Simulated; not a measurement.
According to LDA (plane waves, PAW), SiMo3 in the A15 (Cr3Si type) structure (Pm-3n) relaxes to a = 4.833 Å. Its formation energy from the elements is -0.37 eV/atom, with no fitted shifts.

Electronic character: metallic (no gap).

An equation-of-state fit gives a bulk modulus of 279 GPa. The relaxed-ion elastic constants in GPa are C11 = 520, C12 = 159, C44 = 122. The elastic constants imply a Debye temperature near 538 K. The highest mode at Γ lies at 343 cm⁻¹.

Measured, for comparison: ΔH_f (eV/atom) -0.32 [room temperature; 298 K; as given in CRC Handbook of Chemistry and Physics, Standard Thermodynamic Properties of Chemical Substances] against -0.37. The calculation is for a static lattice.

The LDA relaxation kept the symmetry of its start; of distortions, only those at the zone centre were tested. No spin polarisation was allowed. As this level gives no gap, shear constants depend on the k-mesh and smearing (Fermi–Dirac, 0.1 eV here). As this level gives no gap, phonon frequencies hold no LO–TO term and depend on the k-mesh and smearing (Fermi–Dirac, 0.1 eV here). The references are the lowest solids computed at this level, not always the standard phases. Scalar-relativistic: spin–orbit coupling is off unless named, which matters more the heavier the elements.

Potentials: the later of the program's two PAW sets.
